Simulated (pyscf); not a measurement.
PySCF, gas phase, ωB97X-D3(BJ)/def2-SVP geometries.

Task: H₂N–B(NH₂)–NH₂ (SMILES NB(N)N) + HCl (SMILES Cl) → H₂N–B(NH₂)–Cl (SMILES NB(N)Cl) + NH₃ (SMILES N)
Surface: singlet. Broken: B–N, Cl–H. Formed: B–Cl, H–N. Give ΔE‡ and ΔE from ωB97M-D3(BJ)/def2-TZVP, relative to the separated reactants.

Result: ΔE‡ = 2.6 kcal/mol, ΔE = -5.5 kcal/mol. Zero-point energy shifts the barrier by +4.8 kcal/mol. It is a four-centre exchange, with an imaginary mode of 250i cm⁻¹. On the reactant side the descent ends in a bound adduct, 8.5 kcal/mol under the separated species and 10.9 kcal/mol under the saddle at ωB97X-D3(BJ)/def2-TZVP. On the product side the descent ends in an adduct with a B–N contact, 1.4 kcal/mol over the separated species and 7.5 kcal/mol under the saddle at ωB97X-D3(BJ)/def2-TZVP. What is counted as broken (B–N) persists as a longer contact in the product adduct; parting that adduct is a step of its own. This is the saddle that the search found; another between the same sides may lie lower.
